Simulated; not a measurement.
Results of dielectric-dependent PBEsol hybrid (PAW) for FeS2 (Pnnm, No. 58).

Numerical settings: plane-wave cutoff 460 eV, 6×4×6 k mesh (along the axes of the cell as run), Fermi–Dirac smearing 0.01 eV, no spin polarisation, exact-exchange fraction 0.050 as found, scalar-relativistic PAW data made under PBE.

Cell (relaxed with PBEsol):

```cif
data_Fe2S4
_chemical_formula_sum 'Fe2 S4'
_space_group_name_H-M_alt 'P 1'
_space_group_IT_number 1
_cell_length_a 4.36735
_cell_length_b 5.33302
_cell_length_c 3.34452
_cell_angle_alpha 90.000
_cell_angle_beta 90.000
_cell_angle_gamma 90.000
loop_
_space_group_symop_operation_xyz
  'x, y, z'
loop_
_atom_site_label
_atom_site_type_symbol
_atom_site_fract_x
_atom_site_fract_y
_atom_site_fract_z
_atom_site_occupancy
Fe1 Fe 0.50000 0.50000 0.50000 1
Fe2 Fe 0.00000 0.00000 0.00000 1
S1 S 0.29284 0.87440 0.50000 1
S2 S 0.70716 0.12560 0.50000 1
S3 S 0.79284 0.62560 0.00000 1
S4 S 0.20716 0.37440 0.00000 1
```

Task: Estimate the band gap, smallest direct gap on the k points sampled and direct gap at Γ that the calculation returns.

Result: 
- band gap: 1.30 eV (indirect)
- smallest direct gap on the k points sampled: 1.71 eV
- direct gap at Γ: 1.87 eV

Note: cell and atoms aren't relaxed at this level (pressure -0.8 GPa).

Static lattice: no zero-point or thermal effects.

The result took around 4 core-minutes (rough).

The program is an electronic-structure code.
